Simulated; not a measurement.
A made-up structure of C3H4N (charge +1), singlet:

```
8
angstrom
C 0.6082 1.4834 -1.2130
N -0.0706 -1.2547 0.6878
C -0.5389 -0.0397 0.4305
C 0.1072 0.7779 -0.4748
H 1.0871 2.1476 -1.9134
H -1.4184 0.4149 0.8707
H 0.7662 -1.6268 0.2386
H -0.5625 -1.8434 1.3600
```

It is relaxed with PBE-D4/def2-SVP and then PBE0-D4/def2-TZVP. Atoms count as bonded within 1.22 times the sum of their covalent radii (H–H: 0.88 Å). The end point is not checked to be a true minimum.

Problem. Does its bonding change? (A judgement: the text doesn't fix the answer.)

Solution. Computed: No: no bond forms or breaks.

Where it ends: The first stage lowers the energy by 0.61 eV in 6 steps. It ends as C₃H₄N ([CH][C][CH][NH2]), total charge +1:
```
8
angstrom
C 0.6395 1.5415 -1.2662
N -0.1017 -1.2476 0.7080
C -0.5093 -0.0598 0.4182
C 0.1332 0.7715 -0.4912
H 1.0972 2.2198 -1.9577
H -1.4067 0.2988 0.9205
H 0.7271 -1.6438 0.2770
H -0.6010 -1.8210 1.3779
```

Labels in which every atom is bracketed show which atoms are joined, not bond orders.

For scale, one of the runs: PBE0-D4/def2-TZVP relaxation, 148 basis functions, launched by `dft run in.yaml --threads 2 --pin off --events-out ev --progress --plain --max-ram 4352MiB`. Hardware: 2 CPU threads of an Arm Neoverse V2, shared host. Wall time about 16 s.
